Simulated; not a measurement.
System: spinel ZnGa2O4. Method: revPBE (PAW).

Numerical settings: plane-wave cutoff 520 eV, 8×8×8 k mesh, Fermi–Dirac smearing 0.01 eV, scalar-relativistic PAW data made under PBE.

Shape and atoms are relaxed at each volume.

Pressure at four volumes; x = ln(V/10.991 Å³). One pressure is withheld.

```
V (Å³/atom)        x  P (GPa)
-----------  -------  -------
10.551       -0.0409        ?
10.771       -0.0202     3.37
10.991        0.0000     0.01
11.431        0.0393    -5.69
```

### Question
Pass a parabola P(x) through the three rows shown, estimate the bulk modulus and its pressure derivative near zero pressure, and predict the withheld pressure.

### Answer
Slopes between the rows: (0.01 − (3.37))/(0.0000 − (-0.0202)) = -166.34 and (-5.69 − (0.01))/(0.0393 − (0.0000)) = -145.04 GPa. Their difference over the span 0.0595 is c = 21.30/0.0595 = 358.0 GPa, so P(x) = 3.37 + (-166.34)(x − (-0.0202)) + 358.0 (x − (-0.0202))(x − (0.0000)). At the middle row B = −dP/dx = −[-166.34 + 358.0 × 0.0202] = 159.1 GPa, and B′ = dB/dP = 2c/B = 4.5. At x = -0.0409 the parabola gives 7.12 GPa; the run gives 7.12 GPa. The Birch–Murnaghan fit to the energies at all volumes has B0 = 159 GPa and B′ = 4.5.

Note: the bulk modulus comes from volumes at which shape and atoms were relaxed.

The program is a code for electronic structure.
